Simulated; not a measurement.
**Rock-salt ScN: bulk modulus B0 by level of theory**

No measured value is used here.

| level (code) | value (GPa) | cell (Å³/atom) |
|---|---|---|
| LDA | 228 | 10.85 |
| PBE | 198 | 11.48 |
| r²SCAN+rVV10 | 217 | 11.31 |
| LC-ωPBE | 229 | 11.23 |
| Hartree–Fock | 218 | 11.87 |

Each level is taken at its own relaxed cell. Cutoffs and k meshes differ between the levels. The program's density-functional and Hartree–Fock values are scalar-relativistic unless marked +SOC, with PAW data made under PBE.

The program is an electronic-structure code.
